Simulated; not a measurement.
Two structures of CH6FN3, singlet, reached by relaxing down either side of one saddle point (PBE0-D4/def2-TZVP). Energies are electronic, without zero-point energy. Program: an electronic-structure code. Basis: def2-TZVPP and def2-QZVPP. Cores are frozen in the correlated methods. Extrapolation: Hartree–Fock as exp(−7.88 √X), correlation as X^−2.97. First:

```xyz
11
angstrom
H 0.4282 -1.5906 0.5253
N 0.3511 -1.1139 -0.3659
C -0.0361 0.1882 -0.2571
N 0.0374 0.9079 -1.4236
N -0.4203 0.6475 0.8809
H -0.1905 -0.3486 2.0017
F 0.0568 -1.1677 2.5068
H 1.0776 -1.3171 -1.0309
H -0.3931 1.8163 -1.4118
H -0.1158 0.3933 -2.2754
H -0.7954 1.5847 0.8501
```

Second:

```xyz
11
angstrom
H 0.4691 -1.6080 1.1659
N 0.4689 -1.0454 -0.2429
C -0.0132 0.1460 -0.2850
N 0.0026 0.9739 -1.3798
N -0.5909 0.6826 0.8265
H -0.4687 0.1191 1.6602
F 0.3411 -1.7121 2.1456
H 0.7739 -1.4064 -1.1355
H -0.7620 1.6243 -1.4582
H 0.2710 0.5511 -2.2515
H -0.4920 1.6751 0.9548
```

Question: Which bonds change from the first to the second?

Answer: CH₅N₃ ([NH][C]([NH2])[NH2]) + HF → CH₅N₃ ([NH][C]([NH2])[NH2]) + HF; bonds formed: H1–F7, N5–H6; bonds broken: H1–N2, H6–F7.

Question: Give the saddle point's structure and its height above each. (An estimate is asked for; the value comes from the calculation.)

Answer: Computed: 7.71 kcal/mol above the first and 7.71 kcal/mol above the second (CCSD(T) at an estimated basis limit (MP2 extrapolated from triple and quadruple zeta, plus CCSD(T) − MP2 in triple zeta)).
```xyz
11
angstrom
H 0.4435 -1.4849 0.7882
N 0.4354 -1.0857 -0.2384
C -0.0094 0.1557 -0.2431
N 0.0173 0.9168 -1.3703
N -0.4573 0.6327 0.9015
H -0.2830 -0.0893 1.7126
F 0.1712 -1.3431 2.1546
H 0.8836 -1.4701 -1.0486
H -0.5608 1.7384 -1.3891
H 0.0983 0.4383 -2.2502
H -0.7388 1.5914 0.9828
```

T1 diagnostic: at most 0.014.

Labels in which every atom is bracketed show which atoms are joined, not bond orders.

For scale, one of the runs: CCSD(T)/def2-TZVPP, 239 basis functions, launched by `dft run in.yaml --threads 4 --pin off --events-out ev --progress --plain --max-ram 9574MiB`. Time: 95 s of wall clock on 4 CPU threads of a Oxide Virtual Turin-like; the host was shared. Peak host memory: 5 GiB.
